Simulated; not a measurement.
# How the polycrystal shear modulus of zinc-blende CuI moves with the method

No measured value is used here.

```json
[
 {"level (code)": "LDA", "value (GPa)": "18.6", "cell (Å³/atom)": "25.18"},
 {"level (code)": "PBE", "value (GPa)": "15.2", "cell (Å³/atom)": "28.08"},
 {"level (code)": "PBEsol", "value (GPa)": "?", "cell (Å³/atom)": "26.19"},
 {"level (code)": "r²SCAN", "value (GPa)": "15.8", "cell (Å³/atom)": "27.31"}
]
```

**Question.** Some entries are withheld; supply them.

**Answer.** 
- PBEsol, value (GPa): 16.7

Each level is taken at its own relaxed cell. Cutoffs differ between the levels. The program's density-functional and Hartree–Fock values are scalar-relativistic unless marked +SOC, with PAW data made under PBE.
